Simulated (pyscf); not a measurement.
# Elimination: F–CH=CH–F → HF + HC≡C–F

Gas phase, singlet surface, charge 0. Bonds broken: F1–C2, C3–H6. Bonds formed: F1–H6. Single points on ωB97X-D3(BJ)/def2-SVP structures (PySCF, gas phase). Correlated levels are frozen-core, on RHF or UHF. ΔMP2 is the change of the MP2 total energy from the triple- to the quadruple-zeta basis.

Transition state (Å):

```xyz
6

F      1.2583     1.0797    -0.5020
C      1.0954    -0.6590    -0.0540
C      0.1033    -0.4565     0.7285
F     -0.6670    -1.1869     1.4959
H      1.9100    -1.0366    -0.6587
H      0.4314     0.8980     0.2130
```

One imaginary mode, 1481i cm⁻¹; descent along it reached the two sides named.

```json
[
 {"bond": "F1–C2", "change": "breaks", "reactant side (Å)": "1.337", "saddle": "1.803", "product side": "3.1"},
 {"bond": "C3–H6", "change": "breaks", "reactant side (Å)": "1.094", "saddle": "1.486", "product side": "2.226"},
 {"bond": "F1–H6", "change": "forms", "reactant side (Å)": "2.6", "saddle": "1.108", "product side": "0.928"}
]
```

Electronic energies relative to the reactant's minimum, the trans (E) isomer of F–CH=CH–F (kJ/mol):

```csv
level,barrier,reaction energy,reverse barrier
ωB97X-D3(BJ)/def2-TZVP,379.3,+178.5,200.7
PBE/def2-TZVP,338.9,+176.2,162.7
r²SCAN/def2-TZVP,359.4,+182.6,176.8
B3LYP-D3(BJ)/def2-TZVP,365.7,+171.4,194.3
PBE0-D3(BJ)/def2-TZVP,371.8,+183.3,188.4
M06-2X/def2-TZVP,380.6,+162.4,218.3
ωB97M-D3(BJ)/def2-TZVP,366.3,+167.2,199.1
HF/def2-TZVP,441.4,+163.7,277.7
MP2/def2-QZVPP,377.4,+134.4,243.0
CCSD/def2-TZVPP,390.0,+152.6,237.4
CCSD(T)/def2-TZVPP,374.1,+151.6,222.5
CCSD(T)/def2-TZVPP + ΔMP2(QZVPP),373.3,+149.7,223.6
```

With CCSD(T)/def2-TZVPP + ΔMP2(QZVPP) energies and thermal terms (ideal gas, 1 atm, RRHO with modes under 100 cm⁻¹ raised to 100, one conformer, R ln 2 for rigid chiral ones), in kJ/mol:

```json
[
 {"T (K)": "298", "ΔH‡": "352.5", "ΔG‡": "349.3", "ΔH": "+138.5", "ΔG": "+98.5"},
 {"T (K)": "600", "ΔH‡": "353.6", "ΔG‡": "345.6", "ΔH": "+142.3", "ΔG": "+56.2"},
 {"T (K)": "900", "ΔH‡": "353.9", "ΔG‡": "341.6", "ΔH": "+142.7", "ΔG": "+12.9"},
 {"T (K)": "1200", "ΔH‡": "353.5", "ΔG‡": "337.5", "ΔH": "+141.4", "ΔG": "-30.2"}
]
```

trans-F–CH=CH–F lies 46.1 kJ/mol over its isomer H₂C=C(F)–F, and others may lie lower still (electronic energy, ωB97M-D3(BJ)). This is the saddle that the search found; another between the same sides may lie lower. The CCSD(T) − MP2 part came from the unnamed code, without density fitting, on the same reference.
